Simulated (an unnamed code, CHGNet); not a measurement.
Elastic constant C11 (GPa) of 23 elemental metals, computed with the machine-learned potential CHGNet-r²SCAN (trained on r²SCAN data) and with PBE (unnamed code, PAW). The set holds measured phases with no doubt noted on the run or the magnetic state but for the caveats below. 5 more of the class have both values but aren't in it, for one of these reasons: built or high-temperature cells, doubts on the run or the magnetic state, unlike cells, values of zero, layered or molecular crystals. Solids without a value at one level (not run, failed, or a magnetic order lost), or held back for tests, aren't counted.

All rows, in order of the shift (worked out from unrounded values):

```csv
solid,CHGNet-r²SCAN,PBE,shift (%)
bcc K,8.50,3.97,-53
fcc Sr,21.0,14.7,-30
bcc Na,10.4,8.83,-15.0
fcc Ag,129,111,-13.8
hcp Cd,84.9,83.9,-1.2
fcc Cu,178,178,-0.3
hcp Tl,28.0,29.2,+4.5
fcc Ni,268,283,+5.7
hcp Ti,156,176,+12.8
hcp Co,291,352,+21
white tin (β-Sn),46.1,56.6,+23
fcc Ca,18.1,22.4,+24
α-phase Ga,60.0,75.5,+26
fcc Al,82.9,105,+26
fcc Ir,457,584,+28
hcp Os,566,731,+29
fcc Pb,33.5,47.1,+40
hcp Zr,98.3,143,+46
hcp Mg,41.7,64.3,+54
hcp Sc,57.7,101,+75
bcc Li,8.44,15.5,+84
hcp Be,129,321,+150
hcp Y,24.9,77.0,+210
```

The shift from CHGNet-r²SCAN to PBE has a median of +24 %, and eight in ten lie between -14.8 % and +82 %; PBE is the larger in 17 of 23. Each level is at its own cell, so the shift holds the change of volume too.

The unnamed code's runs of these crystals have no spin polarisation, but for hcp Co, fcc Ni.

Density-functional runs with spin start from parallel moments for hcp Co, parallel moments for fcc Ni.

Spin–orbit coupling is left out, also for the solids with elements from indium on (hcp Os, white tin (β-Sn), hcp Tl, fcc Ir, fcc Pb); its size isn't shown.

Each level is taken at its own relaxed cell. The unnamed code's density-functional and Hartree–Fock values are scalar-relativistic unless marked +SOC, with PAW data made under PBE.
